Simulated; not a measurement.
Geometry (Å), basis def2-TZVPD:
```xyz
10

C     -0.00171    -0.66567     0.81387
C     -0.00720     0.66934     0.81083
C      0.00705    -0.78630    -0.69668
C      0.00060     0.78315    -0.70026
H     -0.00296    -1.40815     1.60152
H     -0.01456     1.41536     1.59508
H     -0.87601    -1.24870    -1.14280
H      0.89873    -1.24139    -1.13309
H      0.88852     1.24355    -1.13876
H     -0.88623     1.23624    -1.14847
```

Output of a run of the program:

```
WARN dft: RAYON_NUM_THREADS=4 ignored (pool sized by the plan → 4); use --threads N
Functional definition: PBE0
integrals: 0.08 GiB planned
1002 factors; their error is unknown
mean field: 1.23 GiB planned
mean field evaluation 1: about -4233.0004 eV, gradient 3.2e1 eV
mean field evaluation 2: about -4219.6675 eV, gradient 5.9e1 eV
mean field evaluation 4: about -4238.9819 eV, gradient 1.9e0 eV
mean field evaluation 8: about -4239.0062 eV, gradient 2.0e-1 eV
mean field evaluation 16: about -4238.9658 eV, gradient 7.1e-3 eV
mean field evaluation 32: about -4238.9657 eV, gradient 4.0e-4 eV
mean field evaluation 64: about -4238.9657 eV, gradient 6.7e-7 eV
mean field evaluation 96: about -4238.8266 eV, gradient 6.7e-4 eV
mean field evaluation 128: about -4238.5227 eV, gradient 2.0e0 eV
mean field evaluation 160: about -4238.6839 eV, gradient 5.2e0 eV
integrals: 0.34 GiB planned
a density is far from that of the atoms, so the factors are made again for it
1445 factors; integrals over basis functions are off by at most 1.2e-3 eV
mean field: 1.47 GiB planned
mean field -4238.96574242 eV, -155.7791177597 hartree, gradient 3.7e-6 eV, S^2 0.750140; 0 other end points of the search recorded, 0 dependent functions left out
reference -4238.96577306 eV, -155.7791188858 hartree; 16, 15 occupied and 186, 187 virtual orbitals, 1445 factors
Total energy: -4238.96577306 eV, -155.7791188858 hartree
```

Q: Write an input that produces this run.

A: One answer among several that fit: 
Input:
```yaml
crystal:
  periodic: [false, false, false]
  atoms:
    - {symbol: C, position_ang: [-0.00170870, -0.66567344, 0.81387215]}
    - {symbol: C, position_ang: [-0.00719668, 0.66934088, 0.81082855]}
    - {symbol: C, position_ang: [0.00705435, -0.78630365, -0.69668354]}
    - {symbol: C, position_ang: [0.00060264, 0.78315033, -0.70026163]}
    - {symbol: H, position_ang: [-0.00295721, -1.40814764, 1.60151577]}
    - {symbol: H, position_ang: [-0.01456410, 1.41536330, 1.59507864]}
    - {symbol: H, position_ang: [-0.87601309, -1.24870475, -1.14280492]}
    - {symbol: H, position_ang: [0.89873399, -1.24138698, -1.13309362]}
    - {symbol: H, position_ang: [0.88851889, 1.24355459, -1.13875886]}
    - {symbol: H, position_ang: [-0.88622818, 1.23623681, -1.14847016]}
basis:
  gaussian:
    orbitals: def2-TZVPD
hamiltonian:
  xc: {name: PBE0}
total_charge: -1
magnetization: {spin_polarized: true, initial_magnetization: 1}
```
